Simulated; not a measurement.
Input file for the program: R-B3LYP/def2-TZVPPD on CH4 (SMILES C) with ghost functions, monomers drawn apart or pushed together. Files ending in .json are basis or fitting sets from the Basis Set Exchange.

Input:
```yaml
crystal:
  periodic: [false, false, false]
  atoms:
    - {symbol: C, position_ang: [-0.10571217, -0.12072467, 3.40258900]}
    - {symbol: H, position_ang: [0.87076988, 0.29164092, 3.15209194]}
    - {symbol: H, position_ang: [-0.19206079, -0.21664093, 4.48397627]}
    - {symbol: H, position_ang: [-0.88652104, 0.54351304, 3.03451312]}
    - {symbol: H, position_ang: [-0.21542502, -1.10173989, 2.94221022]}
basis:
  gaussian:
    orbitals: def2-TZVPPD.json
    ghost_atoms:
      - {symbol: Sn, position_ang: [0.13356854, 0.15212734, -0.08765055]}
      - {symbol: H, position_ang: [-1.29136275, 0.93228077, 0.43939690]}
      - {symbol: H, position_ang: [0.07293431, -1.50056001, 0.33887985]}
      - {symbol: H, position_ang: [0.26165590, 0.29418080, -1.78656392]}
      - {symbol: H, position_ang: [1.49185619, 0.88353472, 0.64500917]}
hamiltonian:
  xc: {name: B3LYP}
scf: {lower_state_search: off}
```

Q: What total energy does the run end on?

A: -40.5392 hartree.
